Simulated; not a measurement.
Spin states of phosphine, started from a rough parent molecule geometry. Each multiplicity (1, 3) was relaxed separately, from its own r2SCANh/def2-TZVP geometry; that of the singlet:

```xyz
4

P      0.0407    -0.0009     0.5795
H     -0.4695     1.0954    -0.1594
H      1.1604    -0.1514    -0.2759
H     -0.7318    -0.9431    -0.1442
```

Charge 0. Energies are electronic, without zero-point terms. Runs at multiplicity 5 are not shown (unconverged, doubtful or too high), so this orders the listed states alone. The multiplicity alone is fixed; the spatial state is the one that the search reached.

Give the order of the spin states from frozen-core CCSD(T)/def2-TZVP (restricted for the singlet, unrestricted otherwise).

Singlet < triplet. The singlet lies lowest; the triplet follows 80.5 kcal/mol above it.

```
state    ΔE (kcal/mol)  <S²> of the reference  point group     bonding  Hessian
-------  -------------  ---------------------  -----------  ----------  -------
singlet            0.0                   0.00          C3v  same bonds  minimum
triplet           80.5                   2.04          C2v  same bonds  minimum
```

- singlet: Bond lengths (Å): P1–H2 1.418, P1–H3 1.418, P1–H4 1.418; angles (°): H2–P1–H3 93.6, H2–P1–H4 93.6, H3–P1–H4 93.6.
- triplet: Bonds (Å): P1–H2 1.537, P1–H3 1.411, P1–H4 1.537; angles (°): H2–P1–H3 91.8, H2–P1–H4 176.4, H3–P1–H4 91.8.
